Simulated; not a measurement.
Input (RI-MP2/aug-cc-pVTZ): A basis named .json is the Basis Set Exchange file of that set.

Input:
```yaml
crystal:
  periodic: [false, false, false]
  atoms:
    - {symbol: N, position_ang: [0.01213582, 0.03594258, 1.43484202]}
    - {symbol: C, position_ang: [-0.01076327, 0.04402648, -1.35230364]}
    - {symbol: C, position_ang: [0.01775233, 1.27745360, 0.81209974]}
    - {symbol: C, position_ang: [-0.00350109, -1.09449745, 0.72498945]}
    - {symbol: C, position_ang: [-0.01557349, -1.16690233, -0.66385173]}
    - {symbol: C, position_ang: [0.00549068, 1.21962009, -0.61501389]}
    - {symbol: H, position_ang: [-0.01964327, 0.05668285, -2.44312951]}
    - {symbol: H, position_ang: [-0.00681822, -2.02556725, 1.30061357]}
    - {symbol: H, position_ang: [-0.02808054, -2.12467032, -1.17531637]}
    - {symbol: H, position_ang: [0.00916037, 2.16375436, -1.16158136]}
basis:
  gaussian:
    orbitals: aug-cc-pVTZ
    fitting: {mean_field: def2-universal-jkfit, correlation: aug-cc-pVTZ-RIFIT.json}
total_charge: -1
magnetization: {spin_polarized: false}
correlation: {method: mp2, electrons: outside_noble_gas}
```

Output:

```
WARN dft: RAYON_NUM_THREADS=4 ignored (pool sized by the plan → 4); use --threads N
Functional definition: HF
integrals: 0.57 GiB planned
524 factors; integrals over basis functions are off by at most 9.2e-1 eV
mean field: 1.24 GiB planned
mean field evaluation 1: about -6693.8995 eV, gradient 3.1e1 eV
mean field evaluation 2: about -6696.5851 eV, gradient 1.3e1 eV
mean field evaluation 4: about -6697.1293 eV, gradient 1.3e0 eV
mean field evaluation 8: about -6697.1357 eV, gradient 2.1e-6 eV
mean field -6697.13572379 eV, -246.1151983675 hartree, gradient 2.1e-6 eV, S^2 0.000000; 0 other end points of the search recorded, 0 dependent functions left out; unrestricted orbitals would lower it
6 core orbitals not correlated
820 factors; their error is unknown
reference -6697.13572379 eV, -246.1151983675 hartree; 15, 15 occupied and 347, 347 virtual orbitals, 820 factors
second order -27.53883921 eV of doubles, -0.00000000 eV of singles
Total energy: -6724.67456300 eV, -247.1272320420 hartree
```
